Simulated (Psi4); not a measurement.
**Si2H5Cl (SMILES [SiH3][SiH2]Cl): wB97X/cc-pVDZ**

What is the energy change on altering one bond length of Si2H5Cl at wB97X/cc-pVDZ? 

The results are computed with Psi4 1.11.

2 further runs of the same task are left out: 2 set aside as unsound or not needed.

## Step 1: The molecule

The species is Si2H5Cl (8 atoms), meant as a singlet with charge 0. SMILES: `[SiH3][SiH2]Cl`. Geometry: relaxed at PBE0-D4/def2-TZVP.

Bond lengths: Si1–Si2 2.338 Å, Si2–Cl3 2.065 Å, Si1–H4 1.488 Å, Si1–H5 1.486 Å, Si1–H6 1.486 Å, Si2–H7 1.485 Å, Si2–H8 1.485 Å. Some angles: Si1–Si2–Cl3 108.7°, Si1–Si2–H7 111.9°, Si1–Si2–H8 111.8°, Cl3–Si2–H7 107.7°, Cl3–Si2–H8 107.7°, Si2–Si1–H4 109.6°, Si2–Si1–H5 109.6°, Si2–Si1–H6 109.6°, H7–Si2–H8 108.8°, H4–Si1–H5 109.3°.

## Step 2: A single-point energy at wB97X/cc-pVDZ

The input, job.inp:

```
memory 2200 mb

molecule m {
  Si    -1.33509151     1.66636050    -0.73756011
  Si     1.08356896    -1.77407489     0.61586174
  Cl     4.59505804    -0.47791174     1.71587132
  H     -3.87960773     0.77497668    -1.53634734
  H     -0.06481761     2.91150104    -2.91017823
  H     -1.61477097     3.50676477     1.36457123
  H     -0.07899055    -3.06664756     2.81833754
  H      1.46869514    -3.64887217    -1.43600288
  units bohr
  symmetry c1
  no_reorient
  no_com
}

set basis cc-pVDZ
set puream true
set e_convergence 1e-09
set d_convergence 1e-08
set scf_type pk
set dft_radial_points 99
set dft_spherical_points 590

result, w = energy('wb97x', return_wfn=True)
oeprop(w, 'DIPOLE', 'MULLIKEN_CHARGES', 'LOWDIN_CHARGES', title='WB97X')
```

Launch:

```
$ psi4 job.inp job.out -n 1
```

job.out:

```text
[...]
  Running in c1 symmetry.
[...]
  Nuclear repulsion =  191.508261892085386
[...]
  Multiplicity = 1
[...]
  Nalpha       = 25
  Nbeta        = 25
[...]
    Number of basis functions: 79
[...]
   @RKS iter   1: -1042.18512439176311   -4.76932e-01   2.17343e-03 ADIIS/DIIS
[...]
   @RKS iter  10: -1042.21001024290081   -1.04592e-11   8.78653e-09 DIIS
[...]
    Orbital Energies [Eh]
    ---------------------
    Doubly Occupied:
       1A   -101.503266     2A    -66.177733     3A    -66.142020
       4A     -9.542388     5A     -7.301754     6A     -7.294879
       7A     -7.294873     8A     -5.424848     9A     -5.393674
      10A     -3.783211    11A     -3.779232    12A     -3.779009
      13A     -3.749216    14A     -3.749106    15A     -3.749005
      16A     -0.955218    17A     -0.703028    18A     -0.633868
      19A     -0.497610    20A     -0.497017    21A     -0.463211
      22A     -0.457253    23A     -0.454175    24A     -0.415117
      25A     -0.383788
[...]
  @RKS Final Energy: -1042.21001024290081
   => Energetics <=
    Nuclear Repulsion Energy =            191.5082618920853861
    One-Electron Energy =               -1822.3884444017051010
    Two-Electron Energy =                 642.8767212901890389
    DFT Exchange-Correlation Energy =     -54.2065490234700320
    Empirical Dispersion Energy =           0.0000000000000000
    VV10 Nonlocal Energy =                  0.0000000000000000
    Total Energy =                      -1042.2100102429008075
[...]
 Multipole Moments:
 ------------------------------------------------------------------------------------
     Multipole            Electronic (a.u.)      Nuclear  (a.u.)        Total (a.u.)
 ------------------------------------------------------------------------------------
 L = 1.  Multiply by 2.5417464519 to convert [e a0] to [Debye]
 Dipole X            :        -71.0069602           70.4251793           -0.5817809
 Dipole Y            :          9.0480798           -9.1547783           -0.1066985
 Dipole Z            :        -25.9630783           25.7664156           -0.1966627
 Magnitude           :                                                    0.6233216
[...]
  Mulliken Charges: (a.u.)
   Center  Symbol    Alpha    Beta     Spin     Total
       1    SI     6.92912  6.92912  0.00000  0.14176
       2    SI     6.85981  6.85981  0.00000  0.28037
       3    CL     8.61197  8.61197  0.00000 -0.22394
       4     H     0.52280  0.52280  0.00000 -0.04560
       5     H     0.51809  0.51809  0.00000 -0.03619
       6     H     0.51807  0.51807  0.00000 -0.03613
       7     H     0.52006  0.52006  0.00000 -0.04012
       8     H     0.52008  0.52008  0.00000 -0.04016
   Total alpha = 25.00000, Total beta = 25.00000, Total charge = -0.00000
[...]
```

Run time: 35 s. Hardware: 1 thread of Intel Xeon Platinum 8488C (Sapphire Rapids), shared host; peak memory 1.3 GiB.

## Step 3: The distorted shape: energy and gradient at wB97X/cc-pVDZ

The input, clh5si2.inp:

```
memory 2200 mb

molecule {
  0 1
  Si    -0.614201     0.984421    -0.565162
  Si     0.665699    -0.836179     0.151038
  Cl     2.523899    -0.150279     0.733138
  H     -1.960701     0.512721    -0.987862
  H      0.057999     1.643321    -1.714862
  H     -0.762201     1.958321     0.547238
  H     -0.041800    -1.622800     1.491400
  H      0.869499    -1.828279    -0.934762
  symmetry c1
}

set globals {
  basis                cc-pVDZ
  puream               true
  e_convergence        1e-09
  d_convergence        1e-08
  scf_type             pk
  dft_radial_points    99
  dft_spherical_points 590
}

e_tot, wfn = gradient("wb97x", return_wfn=True)
oeprop(wfn, "QUADRUPOLE", "MULLIKEN_CHARGES", "LOWDIN_CHARGES", title="WB97X")
print_variables()
```

Launch:

```
$ psi4 -n 1 clh5si2.inp clh5si2.out
```

clh5si2.out, cut to the lines that bear on the results:

```text
[...]
  Running in c1 symmetry.
[...]
  Nuclear repulsion =  190.542387111426137
[...]
  Multiplicity = 1
[...]
  Nalpha       = 25
  Nbeta        = 25
[...]
    Number of basis functions: 79
[...]
   @RKS iter   1: -1042.17267962240112   -5.32512e-01   2.19576e-03 ADIIS/DIIS
[...]
   @RKS iter  10: -1042.19860603228267   -1.18234e-11   8.65840e-09 DIIS
[...]
  @RKS Final Energy: -1042.19860603228267
   => Energetics <=
    Nuclear Repulsion Energy =            190.5423871114261374
    One-Electron Energy =               -1820.3151016967890428
    Two-Electron Energy =                 641.7436760594399630
    DFT Exchange-Correlation Energy =     -54.1695675063599396
    Empirical Dispersion Energy =           0.0000000000000000
    VV10 Nonlocal Energy =                  0.0000000000000000
    Total Energy =                      -1042.1986060322826688
[...]
  -Total Gradient:
     Atom            X                  Y                   Z
    ------   -----------------  -----------------  -----------------
       1        0.000075757541     0.001076910300    -0.001597172458
       2        0.027979201311     0.023484440055    -0.036078175095
       3       -0.008371746241    -0.002905983938    -0.002878482960
       4        0.002773463496     0.001357882625     0.000915967357
       5       -0.002000319796    -0.001134868730     0.002668062757
       6        0.000115772167    -0.002021995946    -0.002584202336
       7       -0.019979429951    -0.022435222813     0.038502296305
       8       -0.000415136034     0.002710218293     0.001190774773
[...]
 Multipole Moments:
 ------------------------------------------------------------------------------------
     Multipole            Electronic (a.u.)      Nuclear  (a.u.)        Total (a.u.)
[...]
  Mulliken Charges: (a.u.)
   Center  Symbol    Alpha    Beta     Spin     Total
       1    SI     6.92554  6.92554  0.00000  0.14892
       2    SI     6.87003  6.87003  0.00000  0.25995
       3    CL     8.60826  8.60826  0.00000 -0.21653
       4     H     0.52155  0.52155  0.00000 -0.04310
       5     H     0.51759  0.51759  0.00000 -0.03518
       6     H     0.51692  0.51692  0.00000 -0.03384
       7     H     0.52355  0.52355  0.00000 -0.04709
       8     H     0.51657  0.51657  0.00000 -0.03314
   Total alpha = 25.00000, Total beta = 25.00000, Total charge = -0.00000
[...]
```

Run time: 100 s. Hardware: 1 thread of Intel Xeon Platinum 8488C (Sapphire Rapids), shared host; peak memory 1.3 GiB.

## Step 4: Summary of results

Level: wB97X/cc-pVDZ.

```
                                                          quantity           value
                                         first shape: total energy  -1042.21001 Eh
                                        first shape: dipole moment          1.58 D
                                          first shape: HOMO energy       -10.44 eV
                                          first shape: LUMO energy         1.74 eV
                                        first shape: HOMO–LUMO gap        12.18 eV
                                     distorted shape: total energy  -1042.19861 Eh
                                    distorted shape: dipole moment          1.55 D
                                      distorted shape: HOMO energy       -10.44 eV
                                      distorted shape: LUMO energy         1.69 eV
                                    distorted shape: HOMO–LUMO gap        12.14 eV
                         distorted shape: largest force on an atom      2.640 eV/Å
energy change with the Si2–H7 bond stretched from 1.485 to 1.708 Å        0.310 eV
```

With the Si2–H7 bond stretched from 1.485 to 1.708 Å the energy rises by 0.31 eV (29.9 kJ/mol). The first shape isn't relaxed at this level, so the change isn't measured from a minimum. Mulliken charges (first shape) run from -0.22 on Cl3 to +0.28 on Si2. Mulliken charges (distorted shape) run from -0.22 on Cl3 to +0.26 on Si2; they depend strongly on the basis.
